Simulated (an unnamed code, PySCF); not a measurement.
Molecule: sum formula BN3H6 (charge 0, singlet). SMILES: NB(N)N
Structure (B3LYP-D3(BJ)/def2-TZVP (unnamed code) minimum search):
```
B
N 1 1.4287
H 2 1.0032 1 123.25
H 2 1.0032 3 113.49 1 180.00
N 1 1.4289 2 120.03 3 6.06
H 5 1.0032 1 123.22 2 3.36
H 5 1.0032 6 113.47 1 175.69
N 1 1.4289 2 120.03 3 -173.94
H 8 1.0032 1 123.22 2 3.36
H 8 1.0032 9 113.47 1 175.69
```
Charge 0, spin multiplicity 1.


Property: enthalpy of formation at 298 K (from the atomisation energy, B3LYP-D3(BJ)/def2-TZVP harmonic zero-point and thermal terms from the unnamed code, and the atoms' enthalpies of formation in the G2/97 table, which holds older values for B and Si; no spin-orbit terms, and no core term in the frozen-core levels), in kcal/mol. Valence correlation only, unless marked. Open shells are spin-unrestricted. Spin-orbit coupling is left out. Non-relativistic. The coupled-cluster limit lacks core correlation, which all-electron functionals hold. CBS(X,Y): correlation extrapolated as X^-3; Hartree-Fock from the larger set. [CCSD(T)-MP2]/basis is that difference in the basis named.

```csv
level,program,enthalpy of formation at 298 K (kcal/mol)
HF-D4/def2-TZVPD,PySCF + dftd4,191.6
PBE0/def2-SVP,unnamed code,-74.3
PBE0-D3(BJ)/def2-TZVPD,unnamed code + dftd3,-76.6
CCSD/aug-cc-pVTZ,unnamed code,-36.0
CCSD(T)/6-31G,unnamed code,85.8
CCSD(T)/cc-pVDZ,unnamed code,20.5
"RI-MP2/CBS(aug-cc-pVTZ,aug-cc-pVQZ)+[CCSD(T)-MP2]/aug-cc-pVTZ",unnamed code,-73.5
```
